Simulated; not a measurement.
H5N2Si (`[NH][SiH2]N`) radical. Total charge 0; spin multiplicity 2.

Cartesian coordinates in Å:
```
N -0.337 -1.644 -0.261
Si -0.286 0.003 0.333
N 0.783 1.043 -0.495
H -0.990 -2.230 0.265
H -1.659 0.567 0.199
H 0.150 -0.050 1.757
H 1.778 0.949 -0.374
H 0.561 1.364 -1.424
```

Task: What are the harmonic wavenumbers in cm⁻¹ at PBE0-D4/def2-TZVP (finite differences of forces, unscaled)? (An estimate is asked.)

Result: The calculation gave: 139, 271, 275, 411, 462, 709, 745, 750, 868, 892, 910, 958, 1586, 2194, 2196, 3472, 3606, 3698.

Task: Is this a minimum?

Result: Yes, all 18 modes are real.

Task: Give the ideal-gas thermochemistry at 298.15 K and 1 bar (rigid rotor, harmonic oscillator; point group Cs, symmetry number 1).

Result: Zero-point energy 144.4 kJ/mol; H(298) − E = 161.3 kJ/mol; entropy 301.6 J/(mol·K), of which translation 160.2, rotation 97.9, vibration 37.7, electronic 5.8; G(298) − E = 71.3 kJ/mol.

Task: Rotational constants (cm⁻¹)?

Result: 0.7831, 0.2226, 0.1908.

Wall-clock times of runs on this molecule (8 atoms): PBE0-D4/def2-TZVP relaxation, 21 s; PBE0-D4/def2-TZVP vibrational analysis, 2 min. They ran on 2 threads (processor not recorded). The program was a development build.
